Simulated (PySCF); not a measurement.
Isomers of [C5H9S]- (charge -1), one GFN2-xTB conformer each. Single-point energies are computed at PBE0/pcSseg-1 (PySCF, gas phase, no added dispersion term), electronic only.

```json
{"SMILES": "[S-]CCC1CC1", "GFN2-xTB relative energy (kJ/mol)": "16.3"}
{"SMILES": "C=C(C)[C@H](C)[S-]", "GFN2-xTB relative energy (kJ/mol)": "10.6"}
{"SMILES": "CCC1([S-])CC1", "GFN2-xTB relative energy (kJ/mol)": "0.0"}
```

Conformers: `[S-:1][CH2:2][CH2:3][CH:4]1[CH2:5][CH2:6]1` (charge -1) with S1–C2–C3–C4 60°, C2–C3–C4–C5 169°; `[CH2:1]=[C:2]([CH3:3])[C@H:4]([CH3:5])[S-:6]` (charge -1) with C1–C2–C4–C5 -130°; `[CH3:1][CH2:2][C:3]1([S-:4])[CH2:5][CH2:6]1` (charge -1) with C1–C2–C3–S4 64°.

Q: What does PBE0/pcSseg-1 give for the same structures?

A: 
| SMILES | PBE0/pcSseg-1 E (Eh) | PBE0/pcSseg-1 (kJ/mol) | GFN2-xTB (kJ/mol) | point group |
| --- | --- | --- | --- | --- |
| C=C(C)[C@H](C)[S-] | -593.72353 | 0.0 | 10.6 | C1 |
| CCC1([S-])CC1 | -593.71812 | 14.2 | 0.0 | C1 |
| [S-]CCC1CC1 | -593.70976 | 36.1 | 16.3 | C1 |

GFN2-xTB puts CCC1([S-])CC1 lowest instead; measured from each level's own lowest isomer, the values differ by up to 19.8 kJ/mol ([S-]CCC1CC1: 16.3 against 36.1). As drawn, the highest has a three-membered ring, which the lowest lacks. Neighbours under 21 kJ/mol apart (C=C(C)[C@H](C)[S-] and CCC1([S-])CC1) can change places with a better method, another conformer or zero-point energy.

Timing: 3 timed runs behind this (PBE0/pcSseg-1 NMR shielding; inputs of 15 atoms) took 15 to 31 s of wall time each, on one thread of Arm Neoverse V1 (where recorded). Some hosts were shared with other jobs.
